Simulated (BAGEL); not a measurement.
# BSiH4F (SMILES FB[SiH3]) at HF/3-21G (density fitting with qzvpp-jkfit)

What is the vertical ionisation energy of BSiH4F at HF/3-21G (density fitting with qzvpp-jkfit)? 

The results are computed with BAGEL 1.2.2.

1 further run of the same task is left out (it didn't finish). Runs told in other sessions of the task aren't counted.

### 1 The molecule

The species is BSiH4F (7 atoms), meant as a singlet with charge 0. As SMILES, `FB[SiH3]`. The coordinates come from a PBE0-D4/def2-TZVP relaxation.

Bond lengths: F1–B2 1.321 Å, B2–Si3 2.035 Å, B2–H4 1.203 Å, Si3–H5 1.490 Å, Si3–H6 1.491 Å, Si3–H7 1.487 Å. Angles: F1–B2–Si3 121.0°, F1–B2–H4 116.1°, Si3–B2–H4 122.9°, B2–Si3–H5 109.0°, B2–Si3–H6 108.5°, B2–Si3–H7 113.6°, H5–Si3–H6 107.5°, H5–Si3–H7 109.1°, H6–Si3–H7 109.0°.

### 2 A single-point energy at HF/3-21G (density fitting with qzvpp-jkfit)

input.json reads:

```json
{ "bagel" : [

{
  "title" : "molecule",
  "basis" : "3-21g",
  "df_basis" : "qzvpp-jkfit",
  "angstrom" : true,
  "geometry" : [
    { "atom" : "F", "xyz" : [      -1.379400,      -1.601500,       0.571800 ] },
    { "atom" : "B", "xyz" : [      -0.186700,      -1.168700,       0.204000 ] },
    { "atom" : "Si", "xyz" : [       0.146300,       0.805600,      -0.161100 ] },
    { "atom" : "H", "xyz" : [       0.673400,      -2.004900,       0.107300 ] },
    { "atom" : "H", "xyz" : [       0.733100,       0.954500,      -1.522300 ] },
    { "atom" : "H", "xyz" : [       1.152900,       1.303800,       0.818800 ] },
    { "atom" : "H", "xyz" : [      -1.078400,       1.642900,      -0.064200 ] }
  ]
},

{
  "title" : "hf"
},

{
  "title" : "print",
  "file" : "orbitals.molden",
  "orbitals" : true
}

]}
```

Started as:

```bash
$ BAGEL_NUM_THREADS=1 BAGEL input.json > input.out
```

Output:

```text
* using 1 threads per process

  ===============================================================
  ===============================================================

  *** Geometry ***

  { "atom" : "F", "xyz" : [     -2.606688,     -3.026396,      1.080545 ] },
  { "atom" : "B", "xyz" : [     -0.352812,     -2.208523,      0.385504 ] },
  { "atom" : "Si", "xyz" : [      0.276467,      1.522363,     -0.304435 ] },
  { "atom" : "H", "xyz" : [      1.272542,     -3.788712,      0.202768 ] },
  { "atom" : "H", "xyz" : [      1.385358,      1.803744,     -2.876730 ] },
  { "atom" : "H", "xyz" : [      2.178665,      2.463825,      1.547308 ] },
  { "atom" : "H", "xyz" : [     -2.037881,      3.104631,     -0.121320 ] },

  Number of auxiliary basis functions:      352

  Since a DF basis is specified, we compute 2- and 3-index integrals:
    o Being stored without compression. Storage requirement is 0.004 GB

  Number of basis functions:       39
  Number of electrons      :       32

    * METHOD: MOLECULE                             0.06

  *** RHF ***

  === Nuclear Repulsion ===
    88.5225406810

      * DIIS with orbital gradients will be used.

  === RHF iteration (3-21g) ===
      0       -413.09925340          0.02557285           0.01
      1       -413.16179845          0.01566181           0.01
      2       -413.18464557          0.00170466           0.01
      3       -413.18536425          0.00018516           0.01
      4       -413.18537609          0.00003878           0.01
      5       -413.18537671          0.00000733           0.01
      6       -413.18537673          0.00000166           0.01
      7       -413.18537674          0.00000033           0.01
      8       -413.18537674          0.00000008           0.01
      9       -413.18537674          0.00000004           0.01
     10       -413.18537674          0.00000001           0.01
    * SCF iteration converged.

    * Permanent dipole moment:
           (   -0.276197,    -0.043651,     0.080933) a.u.

    * METHOD: HF                                   0.15

    * METHOD: PRINT                                0.00

  ===============================================================
```

It took 0.36 s on 1 thread of Intel Xeon 6975P-C (Granite Rapids), shared host.

### 3 The doublet cation

job.json reads:

```json
{ "bagel": [

{
  "title": "molecule",
  "basis": "3-21g",
  "df_basis": "qzvpp-jkfit",
  "angstrom": true,
  "geometry": [
    { "atom": "F", "xyz": [   -1.379400,   -1.601500,    0.571800 ] },
    { "atom": "B", "xyz": [   -0.186700,   -1.168700,    0.204000 ] },
    { "atom": "Si", "xyz": [    0.146300,    0.805600,   -0.161100 ] },
    { "atom": "H", "xyz": [    0.673400,   -2.004900,    0.107300 ] },
    { "atom": "H", "xyz": [    0.733100,    0.954500,   -1.522300 ] },
    { "atom": "H", "xyz": [    1.152900,    1.303800,    0.818800 ] },
    { "atom": "H", "xyz": [   -1.078400,    1.642900,   -0.064200 ] }
  ]
},
{ "title": "uhf", "charge": 1, "nopen": 1 },
{ "title": "print", "file": "orbitals.molden", "orbitals": true }

]}
```

Started as:

```bash
$ BAGEL_NUM_THREADS=1 BAGEL job.json > job.out
```

Output:

```text
* using 1 threads per process

  ===============================================================
  ===============================================================

  *** Geometry ***

  { "atom" : "F", "xyz" : [     -2.606688,     -3.026396,      1.080545 ] },
  { "atom" : "B", "xyz" : [     -0.352812,     -2.208523,      0.385504 ] },
  { "atom" : "Si", "xyz" : [      0.276467,      1.522363,     -0.304435 ] },
  { "atom" : "H", "xyz" : [      1.272542,     -3.788712,      0.202768 ] },
  { "atom" : "H", "xyz" : [      1.385358,      1.803744,     -2.876730 ] },
  { "atom" : "H", "xyz" : [      2.178665,      2.463825,      1.547308 ] },
  { "atom" : "H", "xyz" : [     -2.037881,      3.104631,     -0.121320 ] },

  Number of auxiliary basis functions:      352

  Since a DF basis is specified, we compute 2- and 3-index integrals:
    o Being stored without compression. Storage requirement is 0.004 GB

  Number of basis functions:       39
  Number of electrons      :       32

    * METHOD: MOLECULE                             0.06

  *** Open-shell HF ***

  === Nuclear Repulsion ===
    88.5225406810

      * DIIS with orbital gradients will be used.

  === UHF iteration (3-21g) ===
      0       -412.66675127          0.05659075           0.02
      1       -412.75874253          0.04292033           0.03
      2       -412.78371127          0.02942935           0.02
      3       -412.80338971          0.00142766           0.02
      4       -412.80368161          0.00052104           0.02
      5       -412.80372881          0.00020814           0.02
      6       -412.80374060          0.00009677           0.02
      7       -412.80374426          0.00005201           0.01
      8       -412.80374592          0.00001304           0.02
      9       -412.80374603          0.00000792           0.01
     10       -412.80374605          0.00000510           0.02
     11       -412.80374607          0.00000310           0.02
     12       -412.80374608          0.00000118           0.01
     13       -412.80374608          0.00000042           0.01
     14       -412.80374608          0.00000018           0.01
     15       -412.80374608          0.00000010           0.01
     16       -412.80374608          0.00000006           0.02
     17       -412.80374608          0.00000004           0.02
     18       -412.80374608          0.00000002           0.01
     19       -412.80374608          0.00000000           0.01
    * SCF iteration converged.

    * S^2 (UHF) is 0.7607

    * Permanent dipole moment:
           (   -0.910452,    -0.055760,     0.241074) a.u.

    * METHOD: UHF                                  0.43

    * METHOD: PRINT                                0.00

  ===============================================================
```

It took 0.66 s on 1 thread of Intel Xeon 6975P-C (Granite Rapids), shared host.

### 4 What came out

Level: HF/3-21G (density fitting with qzvpp-jkfit).

| quantity | value |
| --- | --- |
| singlet BSiH4F: total energy | -413.18538 Eh |
| singlet BSiH4F: dipole moment | 0.74 D |
| singlet BSiH4F: HOMO energy | -11.28 eV |
| singlet BSiH4F: LUMO energy | 2.17 eV |
| singlet BSiH4F: HOMO–LUMO gap | 13.45 eV |
| doublet cation: total energy | -412.80375 Eh |
| doublet cation: ⟨S²⟩ | 0.761 |
| vertical ionisation energy (to the doublet cation) | 10.385 eV |

In words: The vertical ionisation energy comes to 10.38 eV (1002 kJ/mol). The negative HOMO energy of the first species, 11.28 eV, lies 0.90 eV above that difference.
